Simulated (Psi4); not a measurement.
**P2 (diphosphorus) at B3LYP/6-31G(d) (Cartesian functions)**

What is the vertical electron affinity of P2 (diphosphorus) at B3LYP/6-31G* (Cartesian functions)? 

The calculation is run with Psi4 1.11.

## 1. The system as given

P2 has 2 atoms, charge 0, and is taken as a singlet. As SMILES, `P#P`. The bond length is the measured one.

Bond lengths: P1–P2 1.893 Å.

## 2. The energy at B3LYP/6-31G(d) (Cartesian functions)

calc.in

```
memory 1600 MB

molecule {
  P      0.000000     0.000000     0.000000
  P      0.000000     0.000000     1.893400
  symmetry c1
}

set basis 6-31G*
set reference rks
set puream false
set e_convergence 1e-09
set d_convergence 1e-08
set scf_type pk
set dft_radial_points 99
set dft_spherical_points 590

e_tot, wfn = energy('b3lyp', return_wfn=True)
oeprop(wfn, 'MULLIKEN_CHARGES', 'QUADRUPOLE', 'DIPOLE', title='B3LYP')
```

On the command line:

```bash
$ psi4 -i calc.in -o calc.out -n 1
```

calc.out:

```text
Psi4 1.11 release

   => Loading Basis Set <=

    Name: 6-31G*
    Role: ORBITAL
    Keyword: BASIS

         ---------------------------------------------------------
                                   SCF
                              RKS Reference
                        1 Threads,   1525 MiB Core
         ---------------------------------------------------------

  ==> Geometry <==

    Molecular point group: c1
    Full point group: D_inf_h

    Geometry (in Angstrom), charge = 0, multiplicity = 1:

       Center              X                  Y                   Z               Mass
    ------------   -----------------  -----------------  -----------------  -----------------
         P            0.000000000000     0.000000000000    -0.946700000000    30.973761998420
         P            0.000000000000     0.000000000000     0.946700000000    30.973761998420

  Running in c1 symmetry.

  Rotational constants: A = ************  B =      0.30363  C =      0.30363 [cm^-1]
  Rotational constants: A = ************  B =   9102.66359  C =   9102.66359 [MHz]
  Nuclear repulsion =   62.884162036944126

  Charge       = 0
  Multiplicity = 1
  Electrons    = 30
  Nalpha       = 15
  Nbeta        = 15

  ==> Algorithm <==

  SCF Algorithm Type is PK.
  DIIS enabled.
  MOM disabled.
  Fractional occupation disabled.
  Guess Type is SAD.
  Energy threshold   = 1.00e-09
  Density threshold  = 1.00e-08
  Integral threshold = 1.00e-12

  ==> Primary Basis <==

  Basis Set: 6-31G*
    Blend: 6-31G*
    Number of shells: 16
    Number of basis functions: 38
    Number of Cartesian functions: 38
    Spherical Harmonics?: false
    Max angular momentum: 2

  ==> DFT Potential <==

   => LibXC <=

    Version 7.1.2

   => Composite Functional: B3LYP <=

    B3LYP Hyb-GGA Exchange-Correlation Functional

    Deriv               =              1
    GGA                 =           TRUE
    Meta                =          FALSE

    Exchange Hybrid     =           TRUE
    MP2 Hybrid          =          FALSE

   => Exchange Functionals <=

    0.0800   Slater exchange
    0.7200         Becke 88

   => Exact (HF) Exchange <=

    0.2000               HF

   => Correlation Functionals <=

    0.1900   Vosko, Wilk & Nusair (VWN5_RPA)
    0.8100   Lee, Yang & Parr

   => LibXC Density Thresholds  <==

    XC_HYB_GGA_XC_B3LYP:  1.00E-15

   => Molecular Quadrature <=

    Radial Scheme          =       TREUTLER
    Pruning Scheme         =           NONE
    Nuclear Scheme         =       TREUTLER

    Blocking Scheme        =         OCTREE
    BS radius alpha        =              1
    Pruning alpha          =              1
    Radial Points          =             99
    Spherical Points       =            590
    Total Points           =         106778
    Total Blocks           =            882
    Max Points             =            255
    Max Functions          =             37
    Weights Tolerance      =       1.00E-15

  ==> Integral Setup <==

  Using in-core PK algorithm.
   Calculation information:
      Number of atoms:                   2
      Number of AO shells:              16
      Number of primitives:             54
      Number of atomic orbitals:        38
      Number of basis functions:        38

      Integral cutoff                 1.00e-12
      Number of threads:                 1

  Performing in-core PK
  Using 549822 doubles for integral storage.
  We computed 9156 shell quartets total.
  Whereas there are 9316 unique shell quartets.

  ==> DiskJK: Disk-Based J/K Matrices <==

    J tasked:                  Yes
    K tasked:                  Yes
    wK tasked:                  No
    Memory [MiB]:             1038
    Schwarz Cutoff:          1E-12

  Cached 100.0% of DFT collocation blocks in 0.104 [GiB].

  Minimum eigenvalue in the overlap matrix is 1.0323921929E-02.
  Reciprocal condition number of the overlap matrix is 2.0981280858E-03.
    Using symmetric orthogonalization.

  ==> Pre-Iterations <==

  SCF Guess: Superposition of Atomic Densities via on-the-fly atomic UHF (no occupation information).

   -------------------------
    Irrep   Nso     Nmo
   -------------------------
     A         38      38
   -------------------------
    Total      38      38
   -------------------------

  ==> Iterations <==

                        Total Energy        Delta E     RMS |[F,P]|

   @RKS iter SAD:  -682.36980685280457   -6.82370e+02   0.00000e+00
   @RKS iter   1:  -682.64011765680686   -2.70311e-01   6.81705e-03 ADIIS/DIIS
   @RKS iter   2:  -682.66078691995449   -2.06693e-02   5.14471e-03 ADIIS/DIIS
   @RKS iter   3:  -682.68879111870081   -2.80042e-02   2.73282e-04 ADIIS/DIIS
   @RKS iter   4:  -682.68886166371624   -7.05450e-05   2.01440e-05 DIIS
   @RKS iter   5:  -682.68886213548353   -4.71767e-07   1.03749e-06 DIIS
   @RKS iter   6:  -682.68886213716564   -1.68211e-09   1.45301e-07 DIIS
   @RKS iter   7:  -682.68886213719247   -2.68301e-11   2.54574e-09 DIIS
  Energy and wave function converged.

  ==> Post-Iterations <==

   Electrons on quadrature grid:
      Ntotal   =   29.9999996946 ; deviation = -3.054e-07

    Orbital Energies [Eh]
    ---------------------

    Doubly Occupied:

       1A    -77.105518     2A    -77.105498     3A     -6.579276
       4A     -6.578840     5A     -4.740470     6A     -4.740470
       7A     -4.740302     8A     -4.740302     9A     -4.738261
      10A     -4.736118    11A     -0.690176    12A     -0.465821
      13A     -0.297345    14A     -0.288429    15A     -0.288429

    Virtual:

      16A     -0.099394    17A     -0.099394    18A      0.062657
      19A      0.171385    20A      0.251277    21A      0.282839
      22A      0.282839    23A      0.316533    24A      0.351118
      25A      0.351118    26A      0.479588    27A      0.511275
      28A      0.511275    29A      0.618926    30A      0.618926
      31A      0.712301    32A      0.712301    33A      0.746668
      34A      0.930079    35A      0.930079    36A      1.309995
      37A      3.362911    38A      3.466779

    Final Occupation by Irrep:
              A
    DOCC [    15 ]
    NA   [    15 ]
    NB   [    15 ]

  @RKS Final Energy:  -682.68886213719247

   => Energetics <=

    Nuclear Repulsion Energy =             62.8841620369441259
    One-Electron Energy =               -1068.8499310965125915
    Two-Electron Energy =                 360.6817298776716711
    DFT Exchange-Correlation Energy =     -37.4048229552955362
    Empirical Dispersion Energy =           0.0000000000000000
    VV10 Nonlocal Energy =                  0.0000000000000000
    Total Energy =                       -682.6888621371923591

Computation Completed

Properties will be evaluated at   0.000000,   0.000000,   0.000000 [a0]

Properties computed using the SCF density matrix

 Multipole Moments:

 ------------------------------------------------------------------------------------
     Multipole            Electronic (a.u.)      Nuclear  (a.u.)        Total (a.u.)
 ------------------------------------------------------------------------------------

 L = 1.  Multiply by 2.5417464519 to convert [e a0] to [Debye]
 Dipole X            :         -0.0000000            0.0000000           -0.0000000
 Dipole Y            :         -0.0000000            0.0000000           -0.0000000
 Dipole Z            :         -0.0000000            0.0000000           -0.0000000
 Magnitude           :                                                    0.0000000

 ------------------------------------------------------------------------------------

	total time  =          1 seconds =       0.02 minutes

Properties will be evaluated at   0.000000,   0.000000,   0.000000 [a0]

Properties computed using the B3LYP density matrix

 Multipole Moments:

 ------------------------------------------------------------------------------------
     Multipole            Electronic (a.u.)      Nuclear  (a.u.)        Total (a.u.)
 ------------------------------------------------------------------------------------

 L = 1.  Multiply by 2.5417464519 to convert [e a0] to [Debye]
 Dipole X            :         -0.0000000            0.0000000           -0.0000000
 Dipole Y            :         -0.0000000            0.0000000           -0.0000000
 Dipole Z            :         -0.0000000            0.0000000           -0.0000000
 Magnitude           :                                                    0.0000000

 L = 2.  Multiply by 1.3450342976 to convert [e a0^2] to [Debye ang]
 Quadrupole XX       :        -19.0975209            0.0000000          -19.0975209
 Quadrupole XY       :         -0.0000000            0.0000000           -0.0000000
 Quadrupole XZ       :         -0.0000000            0.0000000           -0.0000000
 Quadrupole YY       :        -19.0975209            0.0000000          -19.0975209
 Quadrupole YZ       :         -0.0000000            0.0000000           -0.0000000
 Quadrupole ZZ       :       -115.4652988           96.0160296          -19.4492692
 Traceless XX        :         32.1225926          -32.0053432            0.1172494
 Traceless YY        :         32.1225926          -32.0053432            0.1172494
 Traceless ZZ        :        -64.2451852           64.0106864           -0.2344988

 ------------------------------------------------------------------------------------
  Mulliken Charges: (a.u.)
   Center  Symbol    Alpha    Beta     Spin     Total
       1     P     7.50000  7.50000  0.00000  0.00000
       2     P     7.50000  7.50000  0.00000 -0.00000

   Total alpha = 15.00000, Total beta = 15.00000, Total charge =  0.00000

    Psi4 run time: 0:00:01.85
```

Run time: 2.9 s. Hardware: 1 thread of Intel Xeon at 2.80GHz (Skylake/Cascade Lake), shared host; peak memory 0.31 GiB.

## 3. The doublet anion, same level

job.in

```
memory 1.6 GB

molecule molecule1 {
  -1 2
  P
  P 1 1.8934
  symmetry c1
}

set {
  reference            uks
  puream               false
  e_convergence        1e-09
  d_convergence        1e-08
  scf_type             pk
  dft_radial_points    99
  dft_spherical_points 590
  maxiter              100
}

e_tot, wfn = energy("b3lyp/6-31G*", return_wfn=True)
oeprop(wfn, "DIPOLE", "MULLIKEN_CHARGES", "MAYER_INDICES")
```

On the command line:

```bash
$ psi4 job.in job.out -n 1
```

job.out:

```text
Psi4 1.11 release

   => Loading Basis Set <=

    Name: 6-31G*
    Role: ORBITAL
    Keyword: BASIS

         ---------------------------------------------------------
                                   SCF
                              UKS Reference
                        1 Threads,   1525 MiB Core
         ---------------------------------------------------------

  ==> Geometry <==

    Molecular point group: c1
    Full point group: D_inf_h

    Geometry (in Angstrom), charge = -1, multiplicity = 2:

       Center              X                  Y                   Z               Mass
    ------------   -----------------  -----------------  -----------------  -----------------
         P            0.000000000000     0.000000000000    -0.946700000000    30.973761998420
         P            0.000000000000     0.000000000000     0.946700000000    30.973761998420

  Running in c1 symmetry.

  Rotational constants: A = ************  B =      0.30363  C =      0.30363 [cm^-1]
  Rotational constants: A = ************  B =   9102.66359  C =   9102.66359 [MHz]
  Nuclear repulsion =   62.884162036944126

  Charge       = -1
  Multiplicity = 2
  Electrons    = 31
  Nalpha       = 16
  Nbeta        = 15

  ==> Algorithm <==

  SCF Algorithm Type is PK.
  DIIS enabled.
  MOM disabled.
  Fractional occupation disabled.
  Guess Type is SAD.
  Energy threshold   = 1.00e-09
  Density threshold  = 1.00e-08
  Integral threshold = 1.00e-12

  ==> Primary Basis <==

  Basis Set: 6-31G*
    Blend: 6-31G*
    Number of shells: 16
    Number of basis functions: 38
    Number of Cartesian functions: 38
    Spherical Harmonics?: false
    Max angular momentum: 2

  ==> DFT Potential <==

   => LibXC <=

    Version 7.1.2

   => Composite Functional: B3LYP <=

    B3LYP Hyb-GGA Exchange-Correlation Functional

    Deriv               =              1
    GGA                 =           TRUE
    Meta                =          FALSE

    Exchange Hybrid     =           TRUE
    MP2 Hybrid          =          FALSE

   => Exchange Functionals <=

    0.0800   Slater exchange
    0.7200         Becke 88

   => Exact (HF) Exchange <=

    0.2000               HF

   => Correlation Functionals <=

    0.1900   Vosko, Wilk & Nusair (VWN5_RPA)
    0.8100   Lee, Yang & Parr

   => LibXC Density Thresholds  <==

    XC_HYB_GGA_XC_B3LYP:  1.00E-15

   => Molecular Quadrature <=

    Radial Scheme          =       TREUTLER
    Pruning Scheme         =           NONE
    Nuclear Scheme         =       TREUTLER

    Blocking Scheme        =         OCTREE
    BS radius alpha        =              1
    Pruning alpha          =              1
    Radial Points          =             99
    Spherical Points       =            590
    Total Points           =         106778
    Total Blocks           =            882
    Max Points             =            255
    Max Functions          =             37
    Weights Tolerance      =       1.00E-15

  ==> Integral Setup <==

  Using in-core PK algorithm.
   Calculation information:
      Number of atoms:                   2
      Number of AO shells:              16
      Number of primitives:             54
      Number of atomic orbitals:        38
      Number of basis functions:        38

      Integral cutoff                 1.00e-12
      Number of threads:                 1

  Performing in-core PK
  Using 549822 doubles for integral storage.
  We computed 9156 shell quartets total.
  Whereas there are 9316 unique shell quartets.

  ==> DiskJK: Disk-Based J/K Matrices <==

    J tasked:                  Yes
    K tasked:                  Yes
    wK tasked:                  No
    Memory [MiB]:             1038
    Schwarz Cutoff:          1E-12

  Cached 100.0% of DFT collocation blocks in 0.104 [GiB].

  Minimum eigenvalue in the overlap matrix is 1.0323921929E-02.
  Reciprocal condition number of the overlap matrix is 2.0981280858E-03.
    Using symmetric orthogonalization.

  ==> Pre-Iterations <==

  SCF Guess: Superposition of Atomic Densities via on-the-fly atomic UHF (no occupation information).

   -------------------------
    Irrep   Nso     Nmo
   -------------------------
     A         38      38
   -------------------------
    Total      38      38
   -------------------------

  ==> Iterations <==

                        Total Energy        Delta E     RMS |[F,P]|

   @UKS iter SAD:  -682.36980685280457   -6.82370e+02   0.00000e+00
   @UKS iter   1:  -682.55979370034481   -1.89987e-01   1.05470e-02 ADIIS/DIIS
   @UKS iter   2:  -682.58853231943669   -2.87386e-02   9.94078e-03 ADIIS/DIIS
   @UKS iter   3:  -682.69758999173075   -1.09058e-01   3.42738e-04 ADIIS/DIIS
   @UKS iter   4:  -682.69768807596267   -9.80842e-05   9.52271e-05 DIIS
   @UKS iter   5:  -682.69769740894935   -9.33299e-06   4.88931e-06 DIIS
   @UKS iter   6:  -682.69769744399332   -3.50440e-08   5.79023e-07 DIIS
   @UKS iter   7:  -682.69769744452924   -5.35920e-10   7.90021e-08 DIIS
   @UKS iter   8:  -682.69769744454038   -1.11413e-11   8.41588e-09 DIIS
  Energy and wave function converged.

  ==> Post-Iterations <==

   Electrons on quadrature grid:
      Nalpha   =   15.9999998425 ; deviation = -1.575e-07
      Nbeta    =   14.9999998486 ; deviation = -1.514e-07
      Ntotal   =   30.9999996910 ; deviation = -3.090e-07

   @Spin Contamination Metric:   1.985673483E-03
   @S^2 Expected:                7.500000000E-01
   @S^2 Observed:                7.519856735E-01
   @S   Expected:                5.000000000E-01
   @S   Observed:                5.000000000E-01

    Orbital Energies [Eh]
    ---------------------

    Alpha Occupied:

       1A    -76.833582     2A    -76.833562     3A     -6.308379
       4A     -6.307955     5A     -4.470960     6A     -4.470792
       7A     -4.468666     8A     -4.468596     9A     -4.468435
      10A     -4.466510    11A     -0.436482    12A     -0.222708
      13A     -0.054904    14A     -0.053841    15A     -0.047942
      16A      0.081632

    Alpha Virtual:

      17A      0.134330    18A      0.278586    19A      0.399597
      20A      0.461347    21A      0.497901    22A      0.501724
      23A      0.542262    24A      0.561995    25A      0.565132
      26A      0.700349    27A      0.763810    28A      0.767646
      29A      0.872618    30A      0.873614    31A      0.964502
      32A      0.965566    33A      0.996327    34A      1.186310
      35A      1.186457    36A      1.565322    37A      3.623252
      38A      3.727721

    Beta Occupied:

       1A    -76.831703     2A    -76.831683     3A     -6.306467
       4A     -6.306032     5A     -4.469917     6A     -4.469748
       7A     -4.467650     8A     -4.465488     9A     -4.462070
      10A     -4.461898    11A     -0.426502    12A     -0.200461
      13A     -0.043888    14A     -0.043137    15A     -0.021830

    Beta Virtual:

      16A      0.141419    17A      0.164206    18A      0.285381
      19A      0.401935    20A      0.468322    21A      0.499796
      22A      0.514454    23A      0.550634    24A      0.568604
      25A      0.584647    26A      0.707725    27A      0.770338
      28A      0.790189    29A      0.894100    30A      0.894795
      31A      0.989043    32A      0.989226    33A      1.006011
      34A      1.188586    35A      1.207725    36A      1.572715
      37A      3.629992    38A      3.734222

    Final Occupation by Irrep:
              A
    DOCC [    15 ]
    SOCC [     1 ]
    NA   [    16 ]
    NB   [    15 ]

  @UKS Final Energy:  -682.69769744454038

   => Energetics <=

    Nuclear Repulsion Energy =             62.8841620369441259
    One-Electron Energy =               -1076.7416259928008913
    Two-Electron Energy =                 368.7866960229191591
    DFT Exchange-Correlation Energy =     -37.6269295116026967
    Empirical Dispersion Energy =           0.0000000000000000
    VV10 Nonlocal Energy =                  0.0000000000000000
    Total Energy =                       -682.6976974445403812

  UHF NO Occupations:
  HONO-2 :   14  A 1.9996886
  HONO-1 :   15  A 1.9995246
  HONO-0 :   16  A 1.0000000
  LUNO+0 :   17  A 0.0004754
  LUNO+1 :   18  A 0.0003114
  LUNO+2 :   19  A 0.0001955
  LUNO+3 :   20  A 0.0000083

Computation Completed

Properties will be evaluated at   0.000000,   0.000000,   0.000000 [a0]

Properties computed using the SCF density matrix

 Multipole Moments:

 ------------------------------------------------------------------------------------
     Multipole            Electronic (a.u.)      Nuclear  (a.u.)        Total (a.u.)
 ------------------------------------------------------------------------------------

 L = 1.  Multiply by 2.5417464519 to convert [e a0] to [Debye]
 Dipole X            :          0.0000000            0.0000000            0.0000000
 Dipole Y            :          0.0000000            0.0000000            0.0000000
 Dipole Z            :          0.0000000            0.0000000            0.0000000
 Magnitude           :                                                    0.0000000

 ------------------------------------------------------------------------------------

	total time  =          3 seconds =       0.05 minutes

Properties will be evaluated at   0.000000,   0.000000,   0.000000 [a0]
OEProp: No title given, name of density matrix used for the following properties is 'SCF alpha density'

 Multipole Moments:

 ------------------------------------------------------------------------------------
     Multipole            Electronic (a.u.)      Nuclear  (a.u.)        Total (a.u.)
 ------------------------------------------------------------------------------------

 L = 1.  Multiply by 2.5417464519 to convert [e a0] to [Debye]
 Dipole X            :          0.0000000            0.0000000            0.0000000
 Dipole Y            :          0.0000000            0.0000000            0.0000000
 Dipole Z            :          0.0000000            0.0000000            0.0000000
 Magnitude           :                                                    0.0000000

 ------------------------------------------------------------------------------------
  Mulliken Charges: (a.u.)
   Center  Symbol    Alpha    Beta     Spin     Total
       1     P     8.00000  7.50000  0.50000 -0.50000
       2     P     8.00000  7.50000  0.50000 -0.50000

   Total alpha = 16.00000, Total beta = 15.00000, Total charge = -1.00000

  Mayer Bond Indices:

  Total Bond Index:
  Irrep: 1 Size: 2 x 2

                 1                   2

    1     0.00000000000000     2.32577438712251
    2     2.32577438712251     0.00000000000000

  Alpha Contribution:
  Irrep: 1 Size: 2 x 2

                 1                   2

    1     0.00000000000000     0.88409643867824
    2     0.88409643867824     0.00000000000000

  Beta Contribution:
  Irrep: 1 Size: 2 x 2

                 1                   2

    1     0.00000000000000     1.44167794844428
    2     1.44167794844428     0.00000000000000

  Atomic Valences:

 #  #
 Irrep: 1
      1:    2.325774387122512
      2:    2.325774387122512

    Psi4 run time: 0:00:03.00
```

Run time: 4.2 s. Hardware: 1 thread of Intel Xeon at 2.80GHz (Skylake/Cascade Lake), shared host; peak memory 0.31 GiB.

## 4. What came out

At B3LYP/6-31G* (Cartesian functions):

| quantity | value |
| --- | --- |
| singlet P2: total energy | -682.68886 Eh |
| singlet P2: dipole moment | 0.00 D |
| singlet P2: HOMO energy | -7.85 eV |
| singlet P2: LUMO energy | -2.70 eV |
| singlet P2: HOMO–LUMO gap | 5.14 eV |
| doublet anion: total energy | -682.69770 Eh |
| doublet anion: HOMO energy (highest over α and β) | 2.22 eV |
| doublet anion: LUMO energy (lowest over α and β) | 3.66 eV |
| doublet anion: ⟨S²⟩ | 0.752 |
| vertical electron affinity (to the doublet anion) | 0.240 eV |

At fixed nuclei the extra electron is bound by 0.24 eV (5.5 kcal/mol). The basis has no diffuse functions, so the error can be as large as this value. The HOMO (doublet anion) lies at positive energy, 2.22 eV; only total energies tell whether the electron is bound.
